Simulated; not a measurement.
The gradient vanishes at this geometry of [methanethiol]+.

```xyz
6

C      0.4245    -0.1939     0.0000
S     -1.1082    -0.9517     0.0000
H      1.0825     0.8069     0.0000
H      1.3550    -0.7733     0.0000
H      0.1371     0.9506     0.0000
H     -1.8910     0.1614     0.0000
```
Charge +1, spin multiplicity 2.

Task: A frequency calculation with PBE/def2-TZVP, unrestricted follows. What does it show?

Result: Saddle of order 2, 1738i, 405i cm⁻¹. Modes (cm⁻¹): 1738i, 405i, 300, 561, 835, 964, 1162, 1512, 2384, 2577, 2756, 3121. The lowest imaginary mode moves mainly H3, H5. Stepping along it and relaxing lowers the energy by 71.9 kcal/mol: the bonds are kept (that point against this one: C–H 1.10/1.11 against 1.10/1.18/1.20 Å; C–S 1.77 against 1.71 Å; sorted bond angles differing by up to 59°; H–C–S–H torsions 58/180° against 0/180°, perhaps another electronic state), and the point group is then Cs (minimum). At the final point <S²> = 0.75.  So large a drop along so stiff a mode may mean that the electronic configuration changes on the way.
